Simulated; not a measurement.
Relaxation of C₃H₆N (10 atoms, charge 1, multiplicity 1), to a largest force component of 0.02 eV/Å in at most 50 steps.

Computed with RHF/def2-SVP.

```xyz
10
Properties=species:S:1:pos:R:3:forces:R:3
C -0.752 1.430 -1.562 -1.74 1.22 -1.65
C -0.079 0.741 -0.852 0.76 -1.47 3.58
C 0.727 -0.095 0.013 -0.85 0.52 1.24
N -0.157 -0.827 0.984 -0.22 -0.12 -0.17
H -1.328 2.040 -2.196 -0.35 0.54 -0.68
H 0.923 0.623 -1.264 2.10 -0.05 -2.04
H 1.436 0.521 0.571 -0.06 -0.40 -0.31
H -0.831 -1.410 0.468 0.56 0.19 0.62
H -0.689 -0.150 1.548 0.22 -0.72 -0.11
H 0.394 -1.427 1.612 -0.42 0.29 -0.49
```

**Question.** Where does it end, and by what steps?

**Answer.** It converged. After 14 steps the energy has fallen by 5.053 eV; H6 moved furthest, 1.38 Å. Parted: C2–H6 (1.09 → 2.12 Å). Joined: C3–H6 (1.48 → 1.09 Å).

| step | energy less start (eV) | largest force component (eV/Å) | accepted |
| --- | --- | --- | --- |
| 0 | 0.0000 | 3.584 | yes |
| 1 | -0.4270 | 1.097 | yes |
| 2 | -0.5589 | 1.291 | yes |
| 3 | -0.8084 | 2.297 | yes |
| 4 | -1.6093 | 3.363 | yes |
| 5 | -3.0892 | 2.979 | yes |
| 6 | -4.1004 | 2.479 | yes |
| 7 | -4.5803 | 1.346 | yes |
| 8 | -4.8840 | 0.352 | yes |
| 9 | -4.9754 | 1.275 | yes |
| 10 | -4.9981 | 0.634 | yes |
| 11 | -4.7526 | 4.431 | no |
| 12 | -5.0513 | 0.142 | yes |
| 13 | -5.0523 | 0.065 | yes |
| 14 | -5.0527 | 0.008 | yes |

```xyz
10
Properties=species:S:1:pos:R:3
C -0.867 1.640 -1.548
C -0.168 0.948 -0.879
C 0.698 0.103 -0.064
N -0.138 -0.752 0.851
H -1.491 2.264 -2.151
H 1.295 -0.571 -0.674
H 1.363 0.691 0.565
H -0.777 -1.338 0.323
H -0.705 -0.179 1.470
H 0.434 -1.359 1.429
```

Whether the end is a true minimum wasn't checked by a vibrational analysis.

The run took 64 s on 1 thread of AMD EPYC (Zen 3), with other jobs on the host, peak memory 0.15 GiB.
